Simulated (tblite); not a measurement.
# C4H9P (SMILES CC[C@@H]1C[P@@H]1): GFN2-xTB

Aim: the vertical singlet–triplet gap of C4H9P at GFN2-xTB, from 2 runs. 

The calculation is run with tblite 0.8.0.

11 further runs of the same task are left out: 11 set aside as unsound or not needed.

### 1 The system as given

The species is C4H9P (14 atoms), meant as a singlet with charge 0. SMILES: `CC[C@@H]1C[P@@H]1`. The coordinates come from a GFN2-xTB relaxation. This is one conformer, not always the lowest.

Bond lengths: C1–C2 1.526 Å, C2–C3 1.510 Å, C3–C4 1.500 Å, C3–P5 1.854 Å, C4–P5 1.850 Å, C1–H6 1.088 Å, C1–H7 1.088 Å, C1–H8 1.087 Å, C2–H9 1.093 Å, C2–H10 1.093 Å, C3–H11 1.087 Å, C4–H12 1.082 Å, C4–H13 1.082 Å, P5–H14 1.401 Å. Some angles: C1–C2–C3 110.8°, C2–C3–C4 119.8°, C2–C3–P5 121.4°, C4–C3–P5 66.0°, C3–C4–P5 66.2°, C3–P5–C4 47.8°, C1–C2–H9 109.4°, C1–C2–H10 109.5°, C3–C2–H9 109.8°, C3–C2–H10 109.5°.

### 2 Energy and forces at GFN2-xTB

calc.py reads:

```python
import json
import numpy as np
from tblite.interface import Calculator
from tblite.interface import symbols_to_numbers

geometry = """
C      0.053360    -0.723010     1.659910
C      0.710030    -0.519180     0.297040
C      0.229390     0.761090    -0.343030
C     -1.064070     0.774330    -1.102880
P      0.425180     1.064770    -2.161270
H      0.315850     0.089880     2.333690
H     -1.029570    -0.749790     1.560840
H      0.384750    -1.658580     2.104200
H      1.795870    -0.487950     0.417350
H      0.469080    -1.364440    -0.353330
H      0.418750     1.642790     0.264440
H     -1.587110    -0.163950    -1.229690
H     -1.723480     1.621270    -0.963700
H      0.601970    -0.287220    -2.483580
"""
lines = [l.split() for l in geometry.strip().splitlines()]
symbols = [l[0] for l in lines]
numbers = np.array(symbols_to_numbers(symbols))
positions = np.array([l[1:4] for l in lines], float) / 0.5291772

calculator = Calculator("GFN2-xTB", numbers, positions, charge=0, uhf=0)
calculator.set("accuracy", 0.1)
calculator.add("spin-polarization", 1.0)
result = calculator.singlepoint()

print(f"Total energy: {result.get('energy') * 2625.4996:.8f} kJ/mol")
eps = np.atleast_2d(result.get("orbital-energies")) * 27.211386
occ = np.atleast_2d(result.get("orbital-occupations"))
filled = occ.sum(axis=0) if eps.shape[0] == 1 else occ[0]
homo = np.nonzero(filled > 0.5)[0].max()
print(f"HOMO {eps[0, homo]:.4f} eV")
if homo + 1 < eps.shape[1]:
    print(f"LUMO {eps[0, homo + 1]:.4f} eV, gap {eps[0, homo + 1] - eps[0, homo]:.4f} eV")
mu = result.get("dipole") * 2.541746
print(f"dipole: {np.linalg.norm(mu):.4f} D, components " + " ".join(f"{c:.4f}" for c in mu))
q = result.get("charges")
g = result.get("gradient")
print("atom     charge      dE/dx        dE/dy        dE/dz   (Eh/bohr)")
for i, s in enumerate(symbols):
    print(f"{s:<2}{i + 1:<3} {q[i]:9.4f} {g[i, 0]:12.7f} {g[i, 1]:12.7f} {g[i, 2]:12.7f}")
print(f"gradient norm {np.linalg.norm(g):.6f} Eh/bohr")
out = {k: np.asarray(result.get(k)).tolist() for k in ("energy", "gradient", "charges", "dipole", "orbital-energies", "orbital-occupations")}
out.update(symbols=symbols, positions=(positions * 0.529177210903).tolist())
json.dump(out, open("results.json", "w"))
```

Run with:

```
$ python calc.py
```

Log:

```text
------------------------------------------------------------
  cycle        total energy    energy error   density error
------------------------------------------------------------
      1     -15.63310429269  -1.5843636E+01   8.0730485E-02
      2     -15.63934266607  -6.2383734E-03   4.1705015E-02
      3     -15.63958706100  -2.4439492E-04   1.4353759E-02
      4     -15.63982928637  -2.4222538E-04   2.4836472E-03
      5     -15.63985224326  -2.2956889E-05   1.3231307E-03
      6     -15.63985432100  -2.0777394E-06   4.5051129E-04
      7     -15.63985439055  -6.9546795E-08   1.5504311E-04
      8     -15.63985438299   7.5592297E-09   1.1114319E-04
      9     -15.63985441391  -3.0916786E-08   5.1013344E-05
     10     -15.63985441689  -2.9873792E-09   7.4033170E-06
     11     -15.63985441711  -2.1462832E-10   2.9000124E-06
     12     -15.63985441712  -1.0796697E-11   1.1186922E-06
------------------------------------------------------------

 total:                                   0.027 sec
Total energy: -41062.43151620 kJ/mol
HOMO -10.5962 eV
LUMO -5.4175 eV, gap 5.1787 eV
dipole: 1.9416 D, components -0.6258 -1.2226 1.3724
atom     charge      dE/dx        dE/dy        dE/dz   (Eh/bohr)
C 1     -0.1027   -0.0000726   -0.0000870   -0.0001285
C 2     -0.0500    0.0001027    0.0000329    0.0000296
C 3     -0.0165   -0.0000736   -0.0000148    0.0001779
C 4     -0.0619   -0.0000842    0.0001338    0.0000249
P 5     -0.1141    0.0000901   -0.0000292   -0.0001809
H 6      0.0359    0.0000919    0.0000790    0.0000845
H 7      0.0388   -0.0000612    0.0000226    0.0000810
H 8      0.0382    0.0000227    0.0000224   -0.0000030
H 9      0.0354   -0.0000185   -0.0000400   -0.0000314
H 10     0.0371   -0.0000535   -0.0000546   -0.0000373
H 11     0.0331    0.0000198    0.0000090    0.0000091
H 12     0.0456    0.0000115   -0.0000649   -0.0000267
H 13     0.0386   -0.0000062   -0.0000900   -0.0000279
H 14     0.0425    0.0000311    0.0000808    0.0000286
gradient norm 0.000462 Eh/bohr
```

Wall time 0.45 s (1 thread of Intel Xeon at 2.50GHz (Skylake/Cascade Lake), shared host).

### 3 The triplet

input.xyz reads:

```xyz
14
start geometry
C      0.053360    -0.723010     1.659910
C      0.710030    -0.519180     0.297040
C      0.229390     0.761090    -0.343030
C     -1.064070     0.774330    -1.102880
P      0.425180     1.064770    -2.161270
H      0.315850     0.089880     2.333690
H     -1.029570    -0.749790     1.560840
H      0.384750    -1.658580     2.104200
H      1.795870    -0.487950     0.417350
H      0.469080    -1.364440    -0.353330
H      0.418750     1.642790     0.264440
H     -1.587110    -0.163950    -1.229690
H     -1.723480     1.621270    -0.963700
H      0.601970    -0.287220    -2.483580
```

job.py reads:

```python
import json
import numpy as np
from tblite.interface import Calculator
from tblite.interface import symbols_to_numbers

symbols = list(map(str, np.loadtxt("input.xyz", skiprows=2, usecols=0, dtype=str, ndmin=1)))
numbers = np.array(symbols_to_numbers(symbols))
positions = np.loadtxt("input.xyz", skiprows=2, usecols=(1, 2, 3), ndmin=2) / 0.5291772

calculator = Calculator("GFN2-xTB", numbers, positions, charge=0, uhf=2)
calculator.set("verbosity", 0)
calculator.set("accuracy", 0.1)
calculator.add("spin-polarization", 1.0)
result = calculator.singlepoint()

print(f"Energy: {result.get('energy') * 2625.4996:.8f} kJ/mol")
eps = np.atleast_2d(result.get("orbital-energies")) * 27.211386
occ = np.atleast_2d(result.get("orbital-occupations"))
filled = occ.sum(axis=0) if eps.shape[0] == 1 else occ[0]
homo = np.nonzero(filled > 0.5)[0].max()
print(f"HOMO {eps[0, homo]:.4f} eV")
if homo + 1 < eps.shape[1]:
    print(f"LUMO {eps[0, homo + 1]:.4f} eV, gap {eps[0, homo + 1] - eps[0, homo]:.4f} eV")
mu = result.get("dipole") * 2.541746
print(f"|mu|: {np.linalg.norm(mu):.4f} D, components " + " ".join(f"{c:.4f}" for c in mu))
q = result.get("charges")
g = result.get("gradient")
print("atom     charge      dE/dx        dE/dy        dE/dz   (Eh/bohr)")
for i, s in enumerate(symbols):
    print(f"{s:<2}{i + 1:<3} {q[i]:9.4f} {g[i, 0]:12.7f} {g[i, 1]:12.7f} {g[i, 2]:12.7f}")
print(f"gradient norm {np.linalg.norm(g):.6f} Eh/bohr")
out = {k: np.asarray(result.get(k)).tolist() for k in ("energy", "gradient", "charges", "dipole", "orbital-energies", "orbital-occupations")}
out.update(symbols=symbols, positions=(positions * 0.529177210903).tolist())
json.dump(out, open("results.json", "w"))
```

Run with:

```
$ python job.py
```

Log:

```text
Energy: -40587.08756069 kJ/mol
HOMO -5.8321 eV
LUMO -5.4326 eV, gap 0.3995 eV
|mu|: 3.2272 D, components -0.8455 -1.6677 2.6303
atom     charge      dE/dx        dE/dy        dE/dz   (Eh/bohr)
C 1     -0.0993    0.0020650   -0.0002170   -0.0037841
C 2     -0.0488    0.0009448   -0.0022046    0.0023984
C 3      0.0061    0.0105795    0.0203377   -0.0964988
C 4     -0.0652    0.0269608    0.0057183   -0.0186041
P 5     -0.2073   -0.0394321   -0.0204844    0.1227565
H 6      0.0427    0.0000382    0.0001167    0.0001808
H 7      0.0441   -0.0000377   -0.0000250    0.0002735
H 8      0.0489   -0.0004642    0.0006300    0.0002480
H 9      0.0451   -0.0001784   -0.0006340   -0.0006782
H 10     0.0423    0.0005344    0.0001646    0.0008996
H 11     0.0432    0.0008333   -0.0017950   -0.0018383
H 12     0.0445   -0.0000624    0.0008445   -0.0016770
H 13     0.0455   -0.0001542   -0.0011804   -0.0037569
H 14     0.0581   -0.0016270   -0.0012715    0.0000805
gradient norm 0.167483 Eh/bohr
```

Run time: 0.39 s. Hardware: 1 thread of Intel Xeon at 2.50GHz (Skylake/Cascade Lake), shared host.

### 4 What came out

At GFN2-xTB:

```
                                        quantity         value
                           singlet: total energy  -15.63985 Eh
                          singlet: dipole moment        1.94 D
                            singlet: HOMO energy     -10.60 eV
                            singlet: LUMO energy      -5.42 eV
                          singlet: HOMO–LUMO gap       5.18 eV
               singlet: largest force on an atom    0.011 eV/Å
                           triplet: total energy  -15.45881 Eh
                          triplet: dipole moment        3.23 D
  triplet: HOMO energy (as the program lists it)      -5.83 eV
  triplet: LUMO energy (as the program lists it)      -5.43 eV
               triplet: largest force on an atom    6.713 eV/Å
vertical energy of the triplet above the singlet      4.927 eV
```

In words: At this shape the triplet lies 4.93 eV (114 kcal/mol) above the singlet. Mulliken charges (singlet) run from -0.11 on P5 to +0.05 on H12.
